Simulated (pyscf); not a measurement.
HO–InH–AsH₂ (SMILES [OH][InH][AsH2]) + H₂ (SMILES [H][H]) -> H₂As–InH₂ (SMILES [AsH2][InH2]) + H₂O (SMILES O), a four-centre exchange (singlet surface; In–O, H–H broken, H–In, H–O formed). Single points on ωB97X-D3(BJ)/def2-SVP structures (PySCF, gas phase). Energies in kcal/mol from the separated reactants.

Small-basis levels: PySCF, no dispersion term, spherical d functions. AM1 to PM7: differences of heats of formation from MOPAC, which are fitted to 298 K values and so differ in kind from electronic energies by zero-point and thermal terms. GFN2-xTB: tblite. Cost: rough CPU time at the saddle relative to B3LYP/6-31G*+LANL2DZ, from one job on a shared machine.

```csv
level,barrier,reaction energy,cost
HF/6-31G*+LANL2DZ,30.7,+6.0,0.1
MP2/6-31G*+LANL2DZ,[?],+18.7,0.1
SVWN5/6-31G*+LANL2DZ,7.2,+13.1,1.0
BP86/6-31G*+LANL2DZ,17.9,+15.1,1
PBE/6-31G*+LANL2DZ,16.6,+15.0,2
B3LYP/LANL2DZ,20.6,+18.0,0.9
M06-2X/6-31G*+LANL2DZ,20.6,+12.9,2
PBE/def2-SVP,10.6,+6.3,4
GFN2-xTB,16.8,+13.2,–
AM1,15.9,-23.1,–
PM3,[?],+6.0,–
PM6,38.0,+51.3,–
ωB97M-D3(BJ)/def2-TZVP,[?],+4.2,–
```

### Question
What belongs in the gaps?

### Answer

- MP2/6-31G*+LANL2DZ, barrier: 27.5
- PM3, barrier: 35.2
- ωB97M-D3(BJ)/def2-TZVP, barrier: 18.1

Against the last row the barrier runs from -10.8 (SVWN5/6-31G*+LANL2DZ) to +20.0 kcal/mol (PM6). At SVWN5/6-31G*+LANL2DZ, PM6 this geometry lies under one side, so the entry may be no barrier of that level: it is a single point on another level's saddle. ωB97M-D3(BJ)/def2-TZVP has limits of its own. On the product side the descent ends in an adduct with a In–O contact, 13.7 kcal/mol under the separated species and 25.4 kcal/mol under the saddle at ωB97X-D3(BJ)/def2-TZVP. What is counted as broken (In–O) persists as a longer contact in the product adduct; parting that adduct is a step of its own. At the saddle there is also a short H–In contact that neither side keeps. One saddle was located; it need not be the lowest between these sides. In the def2 sets elements up to Kr have no core potential. In the def2 sets elements past Kr carry core potentials, without spin-orbit coupling.
